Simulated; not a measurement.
Ideal-gas functions of C$_{2}$H$_{4}$FNO (`N=COCF`) at 600 K and 1 bar, from a frequency run at PBE0-D4/def2-TZVP.

Molar mass 77.06 g/mol, point group Cs (symmetry number 1), electronic degeneracy 1, moments of inertia 25.514, 175.883, 198.089 u Å². Harmonic wavenumbers (cm⁻¹, unscaled): 69, 234, 252, 457, 715, 844, 1023, 1064, 1131, 1169, 1172, 1272, 1273, 1417, 1451, 1534, 1734, 3023, 3081, 3178, 3529.

Use S(trans) = R[1.5 ln M + 2.5 ln T − 1.1517]; rotational temperatures θ = 24.2544 K / I; S(rot) = R[ln(√π/σ · √(T³/θAθBθC)) + 1.5]; for each mode x = 1.438777 ν̃/T, S = R[x/(eˣ − 1) − ln(1 − e⁻ˣ)] and H = RT x/(eˣ − 1); 1 cm⁻¹ = 0.0119627 kJ/mol; R = 8.31446 J/(mol·K).

Problem. By hand: the entropy, in J/(mol·K).

Solution. Translation 177.6. Rotation: θ = 0.9506, 0.1379, 0.1224 K, giving 114.2. Vibration, mode by mode: 23.28, 13.23, 12.63, 7.96, 4.78, 3.74, 2.67, 2.47, 2.17, 2.02, 2.01, 1.66, 1.66, 1.26, 1.18, 1.01, 0.68, 0.05, 0.04, 0.04, 0.02, in all 84.6. Electronic 0.0. Sum 376.4 J/(mol·K).

Problem. By hand: H − E and G − E in kJ/mol, counted from the electronic energy.

Solution. Zero-point energy ½ × 29622 × 0.0119627 = 177.2; thermal vibration 26.6; translation, rotation and pV give 4 RT = 20.0. H − E = 223.8 kJ/mol, and G − E = 223.8 − 600 × 376.4/1000 = -2.0 kJ/mol.

Vibration gives 22 % of the entropy, 23.3 J/(mol·K) of it from the mode under 150 cm⁻¹: soft modes count most, and the harmonic formula is weakest for them. The sum counts one conformer and one mirror image; others add a mixing term.

Wall-clock times of runs on this molecule (9 atoms): PBE0-D4/def2-TZVP relaxation, 32 s; PBE0-D4/def2-TZVP vibrational analysis, 2.2 min. They ran on 2 threads of Arm Neoverse V1. The hosts were shared with other jobs. The program was a development build.
